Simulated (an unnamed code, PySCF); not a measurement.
System: C$_{2}$H$_{4}$N, charge 0, multiplicity 2. It need not be the lowest isomer of its formula. 
Structure (B3LYP-D3(BJ)/def2-TZVP (unnamed code) minimum search):
```
C
H 1 1.0833
H 1 1.0868 2 114.94
C 1 1.4618 2 120.74 3 -154.50
H 4 1.0822 1 130.72 2 143.09
N 4 1.3905 5 126.76 1 -83.72
H 6 1.0168 4 117.12 5 15.52
```
Charge 0, spin multiplicity 2.

Total electronic energies in hartree. Cores are frozen in the correlated levels unless marked. UHF or UKS for open shells. Spin-orbit coupling is left out. No relativistic terms. CBS marks a two-point X^-3 extrapolation of the correlation energy; Hartree-Fock from the larger set. [CCSD(T)-MP2]/basis is that difference in the basis named.

| level | program | energy (Eh) |
|---|---|---|
| HF-D4/def2-TZVPD | PySCF + dftd4 | -132.46573 |
| SVWN5/def2-TZVPD | unnamed code | -132.11845 |
| LC-wPBE-D3(BJ)/def2-TZVPD | unnamed code + dftd3 | … |
| B2PLYP/def2-TZVPD | unnamed code | -133.17826 |
| RPA@PBE/cc-pVQZ | unnamed code | -133.34094 |
| MP2/cc-pVDZ | unnamed code | -132.82835 |
| RI-MP2/cc-pVQZ | unnamed code | -133.00725 |
| SCS-MP2/cc-pwCVTZ | unnamed code | -132.96817 |
| RI-MP2/CBS(cc-pVTZ,cc-pVQZ)+[CCSD(T)-MP2]/cc-pVTZ | unnamed code | -133.0800 |

### Question
Fill in the missing entries.

### Answer

- LC-wPBE-D3(BJ)/def2-TZVPD, energy (Eh): -133.21927
